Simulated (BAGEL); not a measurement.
**SiH3 (silyl radical) at NEVPT2(7,7)/6-31G(d) (density fitting with cc-pvqz-jkfit, spherical functions)**

What is the energy change on altering one bond length of SiH3 (silyl radical) at NEVPT2(7,7)/6-31G* (density fitting with cc-pvqz-jkfit, spherical functions)? 

The calculation is run with BAGEL 1.2.2.

8 further runs of the same task are left out: 8 set aside as unsound or not needed.

## Step 1: The structure to begin with

SiH3: 4 atoms, total charge 0, spin state doublet. As SMILES, `[SiH3]`. The shape is that of a PBE0-D4/def2-TZVP optimisation.

Bond lengths: Si1–H2 1.486 Å, Si1–H3 1.486 Å, Si1–H4 1.486 Å. Angles: H2–Si1–H3 111.2°, H2–Si1–H4 111.2°, H3–Si1–H4 111.2°.

## Step 2: The energy at NEVPT2(7,7)/6-31G(d) (density fitting with cc-pvqz-jkfit, spherical functions)

input.json

```json
{ "bagel": [

{
  "title": "molecule",
  "basis": "6-31gs.json",
  "df_basis": "cc-pvqz-jkfit",
  "angstrom": "true",
  "geometry": [
    { "atom": "Si", "xyz": [       0.293780,      -0.026900,      -0.164030 ] },
    { "atom": "H", "xyz": [       0.559150,       0.665300,       1.123900 ] },
    { "atom": "H", "xyz": [      -0.224040,      -1.401650,       0.060130 ] },
    { "atom": "H", "xyz": [      -0.628890,       0.763250,      -1.019990 ] }
  ]
},

{
  "title": "hf",
  "charge": 1
},

{
  "title": "casscf",
  "nstate": 1,
  "nact": 7,
  "nclosed": 5,
  "nspin": 1,
  "maxiter": 200,
  "natocc": "true"
},

{
  "title": "nevpt2",
  "nstate": 1,
  "nact": 7,
  "nclosed": 5,
  "nspin": 1,
  "maxiter": 200,
  "natocc": "true",
  "ncore": 5
},

{
  "title": "print",
  "file": "orbitals.molden",
  "orbitals": "true"
}

]}
```

The basis set 6-31G* is read from a file made from the Basis Set Exchange's data (not shown).

Launch:

```
$ BAGEL_NUM_THREADS=1 BAGEL input.json > input.out
```

The program printed:

```text
* using 1 threads per process

  ===============================================================
  ===============================================================

  *** Geometry ***

  { "atom" : "Si", "xyz" : [      0.555164,     -0.050834,     -0.309972 ] },
  { "atom" : "H", "xyz" : [      1.056640,      1.257235,      2.123863 ] },
  { "atom" : "H", "xyz" : [     -0.423374,     -2.648735,      0.113629 ] },
  { "atom" : "H", "xyz" : [     -1.188430,      1.442333,     -1.927502 ] },

  Number of auxiliary basis functions:      301

  Since a DF basis is specified, we compute 2- and 3-index integrals:
    o Being stored without compression. Storage requirement is 0.001 GB

  Number of basis functions:       24
  Number of electrons      :       17

    * METHOD: MOLECULE                             0.05

  *** RHF ***

  === Nuclear Repulsion ===
    15.6032960057

      * DIIS with orbital gradients will be used.

  === RHF iteration (6-31gs.json) ===
      0       -290.24976225          0.01922840           0.01
      1       -290.29478503          0.00390985           0.01
      2       -290.29605650          0.00064268           0.00
      3       -290.29609438          0.00007571           0.01
      4       -290.29609494          0.00000784           0.01
      5       -290.29609495          0.00000117           0.00
      6       -290.29609495          0.00000016           0.00
      7       -290.29609495          0.00000003           0.00
      8       -290.29609495          0.00000000           0.01
    * SCF iteration converged.

    * Permanent dipole moment:
           (   -0.486282,     0.044527,     0.271518) a.u.

    * METHOD: HF                                   0.09

  ---------------------------
      CASSCF calculation
  ---------------------------

    * nstate   :      1
    * nclosed  :      5
    * nact     :      7
    * nvirt    :     12
  === CASSCF iteration (6-31gs.json) ===

    * Using the second-order algorithm

      0  0      -290.60262179     2.49e-02      0.03

      1  0      -290.63511417     4.22e-03      0.08

      2  0      -290.64605229     1.11e-03      0.07

      3  0      -290.64761665     1.06e-03      0.05

      4  0      -290.64786330     5.93e-04      0.06

      5  0      -290.64790445     2.77e-04      0.09

      6  0      -290.64791136     1.21e-04      0.05

      7  0      -290.64791252     5.11e-05      0.06

      8  0      -290.64791272     2.13e-05      0.04

      9  0      -290.64791275     8.83e-06      0.05

     10  0      -290.64791276     3.64e-06      0.05

     11  0      -290.64791276     1.50e-06      0.05

     12  0      -290.64791276     6.18e-07      0.05

     13  0      -290.64791276     2.54e-07      0.06

     14  0      -290.64791276     1.05e-07      0.05

     15  0      -290.64791276     4.30e-08      0.04

     16  0      -290.64791276     1.77e-08      0.05

     17  0      -290.64791276     7.27e-09      0.05

    * Second-order optimization converged. *

     guess   0:   closed 111....              open ...1...

  === FCI iteration ===

      0  0      -290.60311516     7.13e-03      0.00
      1  0      -290.64647924     1.61e-03      0.00
      2  0      -290.64784743     3.36e-04      0.00
      3  0      -290.64790915     7.15e-05      0.00
      4  0      -290.64791253     1.89e-05      0.00
      5  0      -290.64791275     4.49e-06      0.00
      6  0      -290.64791276     9.34e-07      0.00
      7  0      -290.64791276     2.76e-07      0.00
      8  0      -290.64791276     5.29e-08      0.00
      9  0      -290.64791276     1.09e-08      0.00
     10  0      -290.64791276     2.55e-09      0.00
     11  0      -290.64791276     7.87e-10      0.00
     12  0      -290.64791276     2.27e-10      0.00
     13  0 *    -290.64791276     6.02e-11      0.00

     * ci vector, state   0, <S^2> = 0.7500
       222a...    -0.9834996292
       22.a.2.    -0.0524890173
       2.2a..2    -0.0524881133

    * METHOD: CASSCF                               1.02

    * freezing 5 orbitals

  === DF-NEVPT2 calculation ===

    * 3-index integral transformation done
    * assembly done

      NEVPT2 correlation energy:   -0.0333107012      0.00

          (+0)      0.0000000000
          (+0)'     0.0000000000
          (+1)      0.0000000000
          (+1)'     0.0000000000
          (+2)      0.0000000000
          (-1)      0.0000000000
          (-1)'    -0.0157430398
          (-2)     -0.0175676614

      NEVPT2 total energy:       -290.6812234606

    * METHOD: NEVPT2                               1.93

    * METHOD: PRINT                                0.00

  ===============================================================
```

Run time: 3.3 s. Hardware: 1 thread of Arm Neoverse V1, shared host; peak memory 0.2 GiB.

## Step 3: The distorted shape

job.json

```json
{ "bagel": [

{
  "title": "molecule",
  "basis": "6-31gs.json",
  "df_basis": "cc-pvqz-jkfit",
  "angstrom": true,
  "geometry": [
    { "atom": "Si", "xyz": [    0.449142,    0.385566,   -0.231285 ] },
    { "atom": "H", "xyz": [    0.714512,    1.077766,    1.056645 ] },
    { "atom": "H", "xyz": [   -0.224040,   -1.401650,    0.060130 ] },
    { "atom": "H", "xyz": [   -0.473528,    1.175716,   -1.087245 ] }
  ]
},
{ "title": "hf", "charge": 1 },
{ "title": "casscf", "nstate": 1, "nact": 7, "nclosed": 5, "nspin": 1, "maxiter": 200, "natocc": true },
{ "title": "nevpt2", "nstate": 1, "nact": 7, "nclosed": 5, "nspin": 1, "maxiter": 200, "natocc": true, "ncore": 5 },
{ "title": "print", "file": "orbitals.molden", "orbitals": true }

]}
```

The basis set 6-31G* is read from a file made from the Basis Set Exchange's data (not shown).

Launch:

```
$ BAGEL_NUM_THREADS=1 BAGEL job.json > job.out
```

The program printed:

```text
* using 1 threads per process

  ===============================================================
  ===============================================================

  *** Geometry ***

  { "atom" : "Si", "xyz" : [      0.848755,      0.728614,     -0.437065 ] },
  { "atom" : "H", "xyz" : [      1.350232,      2.036683,      1.996770 ] },
  { "atom" : "H", "xyz" : [     -0.423374,     -2.648735,      0.113629 ] },
  { "atom" : "H", "xyz" : [     -0.894838,      2.221781,     -2.054595 ] },

  Number of auxiliary basis functions:      301

  Since a DF basis is specified, we compute 2- and 3-index integrals:
    o Being stored without compression. Storage requirement is 0.001 GB

  Number of basis functions:       24
  Number of electrons      :       17

    * METHOD: MOLECULE                             0.07

  *** RHF ***

  === Nuclear Repulsion ===
    14.3949704851

      * DIIS with orbital gradients will be used.

  === RHF iteration (6-31gs.json) ===
      0       -290.19733020          0.01964728           0.01
      1       -290.24649511          0.00394781           0.01
      2       -290.24785969          0.00090598           0.01
      3       -290.24795061          0.00014261           0.01
      4       -290.24795357          0.00005447           0.01
      5       -290.24795416          0.00001400           0.01
      6       -290.24795420          0.00000160           0.01
      7       -290.24795420          0.00000025           0.01
      8       -290.24795420          0.00000003           0.02
      9       -290.24795420          0.00000000           0.01
    * SCF iteration converged.

    * Permanent dipole moment:
           (   -0.399145,     0.029248,     0.222530) a.u.

    * METHOD: HF                                   0.17

  ---------------------------
      CASSCF calculation
  ---------------------------

    * nstate   :      1
    * nclosed  :      5
    * nact     :      7
    * nvirt    :     12
  === CASSCF iteration (6-31gs.json) ===

    * Using the second-order algorithm

      0  0      -290.57233400     2.26e-02      0.04

      1  0      -290.60572017     3.63e-03      0.07

      2  0      -290.61500775     1.11e-03      0.09

      3  0      -290.61617153     8.86e-04      0.06

      4  0      -290.61632394     4.38e-04      0.09

      5  0      -290.61634559     1.88e-04      0.07

      6  0      -290.61634876     7.61e-05      0.09

      7  0      -290.61634923     3.02e-05      0.08

      8  0      -290.61634930     1.18e-05      0.07

      9  0      -290.61634931     4.63e-06      0.07

     10  0      -290.61634931     1.81e-06      0.08

     11  0      -290.61634931     7.08e-07      0.06

     12  0      -290.61634931     2.78e-07      0.07

     13  0      -290.61634931     1.09e-07      0.06

     14  0      -290.61634931     4.31e-08      0.09

     15  0      -290.61634931     1.71e-08      0.07

     16  0      -290.61634931     6.84e-09      0.07

    * Second-order optimization converged. *

     guess   0:   closed 111....              open ...1...

  === FCI iteration ===

      0  0      -290.56060184     7.12e-03      0.00
      1  0      -290.61374037     1.96e-03      0.00
      2  0      -290.61622608     4.23e-04      0.00
      3  0      -290.61633861     1.10e-04      0.00
      4  0      -290.61634821     3.49e-05      0.00
      5  0      -290.61634920     1.12e-05      0.00
      6  0      -290.61634930     3.28e-06      0.00
      7  0      -290.61634931     1.10e-06      0.00
      8  0      -290.61634931     2.74e-07      0.00
      9  0      -290.61634931     1.12e-07      0.00
     10  0      -290.61634931     4.01e-08      0.00
     11  0      -290.61634931     1.06e-08      0.00
     12  0      -290.61634931     2.54e-09      0.00
     13  0      -290.61634931     6.67e-10      0.00
     14  0      -290.61634931     1.61e-10      0.00
     15  0 *    -290.61634931     3.70e-11      0.00

     * ci vector, state   0, <S^2> = 0.7500
       222a...     0.9725383992
       22.a2..     0.1544578559
       22.2a..    -0.0573056440
       2.2a.2.     0.0534741414
       2.2a..2     0.0520879194

    * METHOD: CASSCF                               1.28

    * freezing 5 orbitals

  === DF-NEVPT2 calculation ===

    * 3-index integral transformation done
    * assembly done

      NEVPT2 correlation energy:   -0.0320593078      0.00

          (+0)      0.0000000000
          (+0)'     0.0000000000
          (+1)      0.0000000000
          (+1)'     0.0000000000
          (+2)      0.0000000000
          (-1)      0.0000000000
          (-1)'    -0.0163431282
          (-2)     -0.0157161796

      NEVPT2 total energy:       -290.6484086167

    * METHOD: NEVPT2                               2.44

    * METHOD: PRINT                                0.00

  ===============================================================
```

Run time: 4.2 s. Hardware: 1 thread of Arm Neoverse V1, shared host; peak memory 0.2 GiB.

## Step 4: Outcome

Level: NEVPT2(7,7)/6-31G* (density fitting with cc-pvqz-jkfit, spherical functions), 5 core orbitals frozen.

| quantity | value |
| --- | --- |
| first shape: total energy | -290.68122 Eh |
| distorted shape: total energy | -290.64841 Eh |
| energy change with the Si1–H3 bond stretched from 1.486 to 1.932 Å | 0.893 eV |

With the Si1–H3 bond stretched from 1.486 to 1.932 Å the energy rises by 0.89 eV (86.2 kJ/mol). The first shape isn't relaxed at this level, so the change isn't measured from a minimum.
